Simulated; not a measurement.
A nudged elastic band was laid between two geometries of AlH5OSi (8 atoms, charge 0, multiplicity 1).

The calculation used RKS B3LYP-D4/def2-SVPD.

```yaml
movable_images: 5
climbing_image: yes
spring: 5.0 eV/Å²
optimiser: quadratic models (default)
start_path: through a guess of the saddle point
force_threshold: 0.05 eV/Å
iteration_limit: 60
end_points: relaxed
```

Initial state:

```xyz
8
Properties=species:S:1:pos:R:3
Al 0.134 0.153 0.427
H -0.031 0.662 1.911
O 1.533 -0.739 0.037
Si 2.903 -1.601 -0.314
H 2.531 -2.927 -0.882
H 3.725 -0.855 -1.308
H 3.709 -1.812 0.922
H -0.917 0.417 -0.719
```

Final state:

```xyz
8
Properties=species:S:1:pos:R:3
Al -0.332 0.272 -0.205
H 1.457 -0.265 1.831
O 1.210 -0.347 0.901
Si 2.279 -1.225 -0.222
H 1.824 -2.566 -0.674
H 3.057 -0.406 -1.189
H 3.296 -1.548 0.859
H 0.795 -0.617 -1.228
```

(1) What changes between the two ends?

(2) Give the energies along the band, and the barrier.

(3) What is the geometry of the highest image?

The band took 23 iterations and of the order of 4 core-minutes.

## Answers

(1) Bonds broken: Al1–H2. Bonds formed: H2–O3.

(2) The forces met the threshold. The highest image is number 3 of 0 to 6, 3.22 eV above the first end and 1.07 eV above the last; the last end lies 2.15 eV above the first. Neighbouring images differ by up to 2.0 eV, so the band resolves the path poorly. A vibrational analysis at the climbing image gives 2 clearly imaginary modes (1524i, 47i cm⁻¹): a point of higher order. A lower path may pass nearby, or the ends, which weren't checked, may share the extra mode. The orbitals stay closed-shell, which can raise the energy where a bond breaks towards radicals; this wasn't checked here.

| image | path coordinate (Å) | energy (eV) | Al1–H2 (Å) | H2–O3 (Å) |
| --- | --- | --- | --- | --- |
| 0 | 0.00 | 0.00 | 1.58 | 2.81 |
| 1 | 0.68 | 0.09 | 1.57 | 2.64 |
| 2 | 1.35 | 1.27 | 1.57 | 2.02 |
| 3 | 2.03 | 3.22 | 1.73 | 1.28 |
| 4 | 2.99 | 2.35 | 2.51 | 0.97 |
| 5 | 3.95 | 2.20 | 2.71 | 0.96 |
| 6 | 4.91 | 2.15 | 2.76 | 0.97 |

(3) 
```xyz
8
Properties=species:S:1:pos:R:3
Al -0.221 0.376 0.390
H 1.051 -0.150 1.438
O 1.416 -0.590 0.292
Si 2.776 -1.512 -0.158
H 2.341 -2.873 -0.573
H 3.481 -0.841 -1.283
H 3.667 -1.600 1.028
H -0.925 0.489 -1.060
```

The run took 75 s on 4 threads of Intel(R) Xeon(R) 6975P-C (Granite Rapids), with other jobs on the host, peak memory 0.25 GiB.
